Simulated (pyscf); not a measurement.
**Routes from `[CH3][BH][NH2]` + `[H][H]`**

The steps listed break two or three bonds and form as many. Each was searched with GFN2-xTB (tblite) first. Optimised with ωB97X-D3(BJ)/def2-SVP in PySCF. Energies: ωB97M-D3(BJ)/def2-TZVP, kJ/mol, from the separated reactants, singlet surface; ΔG‡ with ideal gas, 1 atm, RRHO with modes under 100 cm⁻¹ raised to 100, one conformer, R ln 2 for chiral ones without a mode under 150 cm⁻¹.

```json
[
 {"products": "H₂B–CH₃ + NH₃", "type": "four-centre exchange (B–N, H–H broken, B–H, H–N formed)", "ΔE‡": "169.3", "ΔE": "+126.6", "ΔG‡ 298 K": "211.2", "ΔG‡ 900 K": "288.5", "ν‡ (cm⁻¹)": "1383i"},
 {"products": "H₂B–NH₂ + CH₄", "type": "four-centre exchange", "ΔE‡": "198.6", "ΔE": "-24.3", "ΔG‡ 298 K": "240.1", "ΔG‡ 900 K": "311.9", "ν‡ (cm⁻¹)": "1248i"},
 {"products": "H₂B–CH₃ + NH₃", "type": "multi-bond step (C–H, B–N, H–H broken, C–H, B–H, H–N formed)", "ΔE‡": "357.1", "ΔE": "+126.6", "ΔG‡ 298 K": "390.7", "ΔG‡ 900 K": "471.7", "ν‡ (cm⁻¹)": "1208i"}
]
```

Row 1: On the product side the descent ends in an adduct with a B–N contact, 111.6 kJ/mol under the separated species and 156.7 kJ/mol under the saddle at ωB97X-D3(BJ)/def2-TZVP. Row 3: On the product side the descent ends in an adduct with a B–N contact, 111.6 kJ/mol under the separated species and 352.8 kJ/mol under the saddle at ωB97X-D3(BJ)/def2-TZVP. 

Plain bond fissions and candidates not yet searched are not listed, and one of them may be faster. Each barrier is that of the saddle found; lower ones may exist.
